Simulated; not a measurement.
Molecular dynamics of CH4AlO, charge -1

Input file:

```yaml
crystal:
  periodic: [false, false, false]
  atoms:
    - { symbol: C, position_ang: [-1.197766, 0.358291, -0.577089] }
    - { symbol: Al, position_ang: [0.299024, 0.112557, 0.285467] }
    - { symbol: O, position_ang: [1.344756, -1.289716, 0.021795] }
    - { symbol: H, position_ang: [-1.611955, -0.310814, -1.33198] }
    - { symbol: H, position_ang: [-1.855555, 1.215933, -0.428694] }
    - { symbol: H, position_ang: [0.915915, 1.018368, 1.350031] }
    - { symbol: H, position_ang: [2.10557, -1.104608, 0.68046] }
total_charge: -1
basis:
  gaussian: { orbitals: STO-3G }
hamiltonian:
  xc: pbe0
md:
  timestep: 1.0
  n_steps: 150
  ensemble: nve
  temperature: 400.0
  initial_velocities: maxwell_boltzmann
  seed: 988271
scf:
  lower_state_search: "off"
```

Command:

```bash
$ dft run input.yaml --threads 1 --pin off --max-ram 2048MiB --backend cpu --events-out ev --progress --plain --runs-dir out
```

It starts from a relaxed structure.

Output, in part (one step line in 3, the closing report, with atoms numbered from 0):

```
md step     0: t =     0.00 fs  T =   400.0 K  F+E_penalty+E_count = -9613.45141293 eV  E_kin = 0.258520 eV  conserved = -9613.19289294 eV  (11 SCF iters)
md step     3: t =     3.00 fs  T =   265.1 K  F+E_penalty+E_count = -9613.35809471 eV  E_kin = 0.171348 eV  conserved = -9613.18674687 eV  (17 SCF iters)
md step     6: t =     6.00 fs  T =   226.7 K  F+E_penalty+E_count = -9613.33519830 eV  E_kin = 0.146506 eV  conserved = -9613.18869246 eV  (18 SCF iters)
md step     9: t =     9.00 fs  T =   209.4 K  F+E_penalty+E_count = -9613.32652794 eV  E_kin = 0.135340 eV  conserved = -9613.19118799 eV  (18 SCF iters)
md step    12: t =    12.00 fs  T =   170.2 K  F+E_penalty+E_count = -9613.29715320 eV  E_kin = 0.110010 eV  conserved = -9613.18714290 eV  (18 SCF iters)
md step    15: t =    15.00 fs  T =   206.9 K  F+E_penalty+E_count = -9613.32253604 eV  E_kin = 0.133734 eV  conserved = -9613.18880155 eV  (18 SCF iters)
md step    18: t =    18.00 fs  T =   192.9 K  F+E_penalty+E_count = -9613.31530535 eV  E_kin = 0.124694 eV  conserved = -9613.19061167 eV  (19 SCF iters)
md step    21: t =    21.00 fs  T =   133.4 K  F+E_penalty+E_count = -9613.27442235 eV  E_kin = 0.086193 eV  conserved = -9613.18822915 eV  (19 SCF iters)
md step    24: t =    24.00 fs  T =    67.0 K  F+E_penalty+E_count = -9613.23006559 eV  E_kin = 0.043323 eV  conserved = -9613.18674210 eV  (18 SCF iters)
md step    27: t =    27.00 fs  T =   145.2 K  F+E_penalty+E_count = -9613.28408151 eV  E_kin = 0.093820 eV  conserved = -9613.19026136 eV  (18 SCF iters)
md step    30: t =    30.00 fs  T =   190.4 K  F+E_penalty+E_count = -9613.31217116 eV  E_kin = 0.123077 eV  conserved = -9613.18909447 eV  (18 SCF iters)
md step    33: t =    33.00 fs  T =   188.1 K  F+E_penalty+E_count = -9613.30830434 eV  E_kin = 0.121595 eV  conserved = -9613.18670958 eV  (18 SCF iters)
md step    36: t =    36.00 fs  T =   214.6 K  F+E_penalty+E_count = -9613.32895145 eV  E_kin = 0.138722 eV  conserved = -9613.19022986 eV  (18 SCF iters)
md step    39: t =    39.00 fs  T =   156.8 K  F+E_penalty+E_count = -9613.29036600 eV  E_kin = 0.101343 eV  conserved = -9613.18902276 eV  (18 SCF iters)
md step    42: t =    42.00 fs  T =   149.1 K  F+E_penalty+E_count = -9613.28280800 eV  E_kin = 0.096369 eV  conserved = -9613.18643912 eV  (18 SCF iters)
md step    45: t =    45.00 fs  T =   220.9 K  F+E_penalty+E_count = -9613.33218859 eV  E_kin = 0.142777 eV  conserved = -9613.18941160 eV  (18 SCF iters)
md step    48: t =    48.00 fs  T =   287.5 K  F+E_penalty+E_count = -9613.37640161 eV  E_kin = 0.185806 eV  conserved = -9613.19059607 eV  (18 SCF iters)
md step    51: t =    51.00 fs  T =   210.4 K  F+E_penalty+E_count = -9613.32213981 eV  E_kin = 0.136009 eV  conserved = -9613.18613109 eV  (18 SCF iters)
md step    54: t =    54.00 fs  T =   194.1 K  F+E_penalty+E_count = -9613.31449445 eV  E_kin = 0.125440 eV  conserved = -9613.18905470 eV  (18 SCF iters)
md step    57: t =    57.00 fs  T =   222.3 K  F+E_penalty+E_count = -9613.33413149 eV  E_kin = 0.143688 eV  conserved = -9613.19044332 eV  (18 SCF iters)
md step    60: t =    60.00 fs  T =   194.9 K  F+E_penalty+E_count = -9613.31156263 eV  E_kin = 0.125962 eV  conserved = -9613.18560031 eV  (18 SCF iters)
md step    63: t =    63.00 fs  T =   294.9 K  F+E_penalty+E_count = -9613.38049592 eV  E_kin = 0.190605 eV  conserved = -9613.18989060 eV  (18 SCF iters)
md step    66: t =    66.00 fs  T =   272.7 K  F+E_penalty+E_count = -9613.36643130 eV  E_kin = 0.176249 eV  conserved = -9613.19018222 eV  (18 SCF iters)
md step    69: t =    69.00 fs  T =   198.8 K  F+E_penalty+E_count = -9613.31524064 eV  E_kin = 0.128502 eV  conserved = -9613.18673902 eV  (18 SCF iters)
md step    72: t =    72.00 fs  T =   165.8 K  F+E_penalty+E_count = -9613.29604588 eV  E_kin = 0.107174 eV  conserved = -9613.18887197 eV  (18 SCF iters)
md step    75: t =    75.00 fs  T =   154.1 K  F+E_penalty+E_count = -9613.28928266 eV  E_kin = 0.099625 eV  conserved = -9613.18965753 eV  (18 SCF iters)
md step    78: t =    78.00 fs  T =   182.2 K  F+E_penalty+E_count = -9613.30555339 eV  E_kin = 0.117787 eV  conserved = -9613.18776601 eV  (18 SCF iters)
md step    81: t =    81.00 fs  T =   177.3 K  F+E_penalty+E_count = -9613.30302271 eV  E_kin = 0.114607 eV  conserved = -9613.18841557 eV  (18 SCF iters)
md step    84: t =    84.00 fs  T =   207.7 K  F+E_penalty+E_count = -9613.32501923 eV  E_kin = 0.134250 eV  conserved = -9613.19076936 eV  (18 SCF iters)
md step    87: t =    87.00 fs  T =   138.8 K  F+E_penalty+E_count = -9613.27723075 eV  E_kin = 0.089726 eV  conserved = -9613.18750497 eV  (18 SCF iters)
md step    90: t =    90.00 fs  T =   132.6 K  F+E_penalty+E_count = -9613.27365668 eV  E_kin = 0.085725 eV  conserved = -9613.18793184 eV  (19 SCF iters)
md step    93: t =    93.00 fs  T =   196.2 K  F+E_penalty+E_count = -9613.31758499 eV  E_kin = 0.126795 eV  conserved = -9613.19079000 eV  (18 SCF iters)
md step    96: t =    96.00 fs  T =   207.5 K  F+E_penalty+E_count = -9613.32245266 eV  E_kin = 0.134120 eV  conserved = -9613.18833304 eV  (18 SCF iters)
md step    99: t =    99.00 fs  T =   239.0 K  F+E_penalty+E_count = -9613.34243891 eV  E_kin = 0.154446 eV  conserved = -9613.18799292 eV  (18 SCF iters)
md step   102: t =   102.00 fs  T =   240.8 K  F+E_penalty+E_count = -9613.34628402 eV  E_kin = 0.155624 eV  conserved = -9613.19066001 eV  (18 SCF iters)
md step   105: t =   105.00 fs  T =   212.8 K  F+E_penalty+E_count = -9613.32625413 eV  E_kin = 0.137522 eV  conserved = -9613.18873189 eV  (17 SCF iters)
md step   108: t =   108.00 fs  T =   169.2 K  F+E_penalty+E_count = -9613.29609532 eV  E_kin = 0.109342 eV  conserved = -9613.18675289 eV  (18 SCF iters)
md step   111: t =   111.00 fs  T =   235.6 K  F+E_penalty+E_count = -9613.34383774 eV  E_kin = 0.152261 eV  conserved = -9613.19157665 eV  (18 SCF iters)
md step   114: t =   114.00 fs  T =   210.0 K  F+E_penalty+E_count = -9613.32454249 eV  E_kin = 0.135721 eV  conserved = -9613.18882169 eV  (17 SCF iters)
md step   117: t =   117.00 fs  T =   144.4 K  F+E_penalty+E_count = -9613.28003240 eV  E_kin = 0.093352 eV  conserved = -9613.18667993 eV  (18 SCF iters)
md step   120: t =   120.00 fs  T =   206.0 K  F+E_penalty+E_count = -9613.32558257 eV  E_kin = 0.133156 eV  conserved = -9613.19242657 eV  (18 SCF iters)
md step   123: t =   123.00 fs  T =   142.3 K  F+E_penalty+E_count = -9613.27980449 eV  E_kin = 0.091997 eV  conserved = -9613.18780773 eV  (18 SCF iters)
md step   126: t =   126.00 fs  T =   218.4 K  F+E_penalty+E_count = -9613.32892618 eV  E_kin = 0.141142 eV  conserved = -9613.18778425 eV  (18 SCF iters)
md step   129: t =   129.00 fs  T =   298.8 K  F+E_penalty+E_count = -9613.38499342 eV  E_kin = 0.193113 eV  conserved = -9613.19188069 eV  (18 SCF iters)
md step   132: t =   132.00 fs  T =   233.1 K  F+E_penalty+E_count = -9613.33963543 eV  E_kin = 0.150651 eV  conserved = -9613.18898402 eV  (18 SCF iters)
md step   135: t =   135.00 fs  T =   181.5 K  F+E_penalty+E_count = -9613.30529950 eV  E_kin = 0.117279 eV  conserved = -9613.18802066 eV  (18 SCF iters)
md step   138: t =   138.00 fs  T =   153.6 K  F+E_penalty+E_count = -9613.28947583 eV  E_kin = 0.099282 eV  conserved = -9613.19019362 eV  (18 SCF iters)
md step   141: t =   141.00 fs  T =   182.8 K  F+E_penalty+E_count = -9613.30809331 eV  E_kin = 0.118139 eV  conserved = -9613.18995417 eV  (18 SCF iters)
md step   144: t =   144.00 fs  T =   184.0 K  F+E_penalty+E_count = -9613.30598025 eV  E_kin = 0.118896 eV  conserved = -9613.18708400 eV  (18 SCF iters)
md step   147: t =   147.00 fs  T =   278.6 K  F+E_penalty+E_count = -9613.37111226 eV  E_kin = 0.180037 eV  conserved = -9613.19107489 eV  (18 SCF iters)
md step   150: t =   150.00 fs  T =   263.0 K  F+E_penalty+E_count = -9613.36071080 eV  E_kin = 0.169991 eV  conserved = -9613.19071968 eV  (18 SCF iters)
Total energy: -9613.36072491 eV, -353.2844904704 hartree
Atom 0 at    -1.235165     0.403842    -0.583625 Å, force     0.914798     0.154720     0.879158 eV/Å
Atom 1 at     0.294875     0.079469     0.260155 Å, force    -0.554137     0.909587     0.312794 eV/Å
Atom 2 at     1.387506    -1.274129     0.054704 Å, force    -0.689898    -0.683357    -1.090473 eV/Å
Atom 3 at    -1.755777    -0.214220    -1.303284 Å, force    -0.126066    -0.209505    -0.163466 eV/Å
Atom 4 at    -1.873360     1.225900    -0.228854 Å, force     0.139404    -0.200923    -0.267936 eV/Å
Atom 5 at     0.939708     1.035734     1.316447 Å, force    -0.310479    -0.368313    -0.402566 eV/Å
Atom 6 at     2.121576    -1.133038     0.718596 Å, force     0.626379     0.397791     0.732489 eV/Å
Dipole moment:     0.564629    -0.286281     0.253237 e Å
```

The run went to its last step. The conserved energy stayed within 1.1 meV per atom of its start (net change 0.31 meV per atom), so the integration is sound. The temperature averaged 0.50 of the 400 K drawn at the start: a run that starts near a minimum puts about half its kinetic energy into the potential. A run of 0.15 ps of so small a system gives no equilibrium averages. Limits of this set-up: minimal basis, an anion without diffuse functions, the dipole of an ion depends on the origin.

The same pairs are bonded in the first frame and the last. Pairs count as bonded within 1.25 times the sum of covalent radii (0.12 Å more for H–H).

Last frame:

```xyz
7
Properties=species:S:1:pos:R:3
C -1.235 0.404 -0.584
Al 0.295 0.080 0.260
O 1.387 -1.274 0.055
H -1.756 -0.214 -1.303
H -1.873 1.226 -0.229
H 0.940 1.036 1.316
H 2.122 -1.133 0.719
```

The run took 76 s on 1 thread of Arm Neoverse V2, on a shared host, peak memory 0.071 GiB.
